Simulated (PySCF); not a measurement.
One of the candidates below gave these computed data.

All candidates are C5H5N.

| technique | computed result |
| --- | --- |
| Polarisability | 58.8 au [CAM-B3LYP/def2-SVPD] |
| Rotational structure | rotational constants A, B, C: 8.901, 2.907, 2.499 GHz [PBE0-D3(BJ)/def2-SVP] |
| 1H NMR | chemical shifts (computed TMS as zero) by class: 2.26 (1 H), 1.88 (2 H), 0.99 (2 H) ppm [GIAO CAM-B3LYP/pcSseg-2] |
| 13C NMR | chemical shifts (computed TMS as zero) by class: 129.7 (1 C), 38.1 (2 C), 14.4 (1 C), -5.9 (1 C) ppm [GIAO CAM-B3LYP/pcSseg-2] |
| UV, first state | lowest singlet excitation: 6.49 eV (191 nm, f = 0.001) [TDDFT CAM-B3LYP/def2-SVPD] |
| UV, strongest line | among the 10 lowest singlet transitions: S8 at 8.44 eV (147 nm, f = 0.279) [TDDFT CAM-B3LYP/def2-SVPD] |
| Couplings | largest of the computed one-bond spin–spin couplings (means over like bonds): 13C–1H +218.3, 13C–1H +182.6 (×2), 13C–1H +164.7 (×2), 13C–13C +115.1, 13C–13C +25.7 (×2), 13C–13C +24.9 (×2), 15N–13C -19.8, 13C–13C -14.8 Hz [B3LYP/pcJ-1, spin–dipole term left out for some pairs] |
| NMR, other nuclei | isotropic shieldings of nuclei other than C and H, by class: -40 (1 N) ppm [GIAO CAM-B3LYP/pcSseg-2] |

Gas-phase values; electronic properties from PySCF, density fitting. Levels stand in brackets. Geometry: PBE0-D3(BJ)/def2-SVP; no solvent, vibrations or thermal averaging. NMR values are class means; diastereotopic atoms form classes of their own.

**Question.** Which candidate is it?
A. `C#CC#CCN`
B. `C=C/C=C\C#N`
C. `CC#CCC#N`
D. `N#C[C@]12C[C@H]1C2`

**Answer.** D. It is `N#C[C@]12C[C@H]1C2`. Numbering: `[N:1]#[C:2][C@:3]12[CH2:4][C@H:5]1[CH2:6]2`. Its formula, C5H5N, gives 4 degrees of unsaturation: 2 rings and 2 π bonds in the structure found. 5 carbons fall into 4 classes; from least to most shielded: nitrile carbon [C2] (129.7 ppm), three-membered-ring carbon [C4/C6] (38.1 ppm, 2 C), sp3 carbon at a ring junction [C5] (14.4 ppm), sp3 carbon at a ring junction [C3] (-5.9 ppm). Hydrogen classes from least to most shielded: 1 H on an sp3 carbon at a ring junction, C5 (2.26 ppm), 2 H on 2 three-membered-ring carbons, C4/C6 (1.88 ppm), 2 H on 2 three-membered-ring carbons, C4/C6 (0.99 ppm). The other shieldings belong to: -40 ppm, nitrile nitrogen [N1]. The couplings run between: +218.3 Hz, sp3 carbon at a ring junction [C5] and its hydrogen; +182.6 Hz, three-membered-ring carbon [C4] and its hydrogen (with 1 like pair); +164.7 Hz, three-membered-ring carbon [C4] and its hydrogen (with 1 like pair); +115.1 Hz, nitrile carbon [C2] and sp3 carbon at a ring junction [C3]; +25.7 Hz, sp3 carbon at a ring junction [C3] and three-membered-ring carbon [C4] (with 1 like pair); +24.9 Hz, three-membered-ring carbon [C4] and sp3 carbon at a ring junction [C5] (with 1 like pair); -19.8 Hz, nitrile nitrogen [N1] and nitrile carbon [C2]; -14.8 Hz, sp3 carbon at a ring junction [C3] and sp3 carbon at a ring junction [C5]. The optimised geometry has point group Cs and is an asymmetric top.

The others, at the same levels:
- `CC#CCC#N` fails: its computed static isotropic polarisability is 62.5 au (against 58.8 au), rotational constant A is 12.749 GHz (against 8.901 GHz) and smallest rotational constant is 1.376 GHz (against 2.499 GHz).
- `C#CC#CCN` fails: it has 5 carbon classes against 4; its computed 13C shifts are 82.0 (1 C), 76.7 (1 C), 75.2 (1 C), 72.5 (1 C), 35.5 (1 C) ppm, 1H shifts are 3.61 (2 H), 1.61 (1 H), 0.48 (2 H) ppm and lowest singlet excitation is 4.59 eV (270 nm, f = 0.000) (against 6.49 eV).
- `C=C/C=C\C#N` fails: its computed lowest singlet excitation is 5.21 eV (238 nm, f = 0.667) (against 6.49 eV), static isotropic polarisability is 71.8 au (against 58.8 au) and rotational constant A is 9.938 GHz (against 8.901 GHz).

Each candidate is one conformer, not necessarily the lowest. The conformers computed, where there is a choice (atom-mapped SMILES and torsion angles):
- `[CH:1]#[C:2][C:3]#[C:4][CH2:5][NH2:6]`: H–N6–C5–C4 180°, H–N6–C5–C4 63°
- `[CH2:1]=[CH:2]/[CH:3]=[CH:4]\[C:5]#[N:6]`: C1–C2–C3–C4 180°

Wall time of the runs with 11 atoms in the input: PBE0-D3(BJ)/def2-SVP geometry optimisation (3 runs), 15 to 24 s each; B3LYP/pcJ-1 indirect spin-spin coupling, 22 s; TDDFT CAM-B3LYP/def2-SVPD (4 runs), 24 to 98 s each; CAM-B3LYP/pcSseg-2 NMR shielding (2 runs), 51 to 52 s each. They ran on one thread of AMD EPYC 9R45 (where recorded). This isn't a like-for-like benchmark. Some hosts were shared with other jobs.
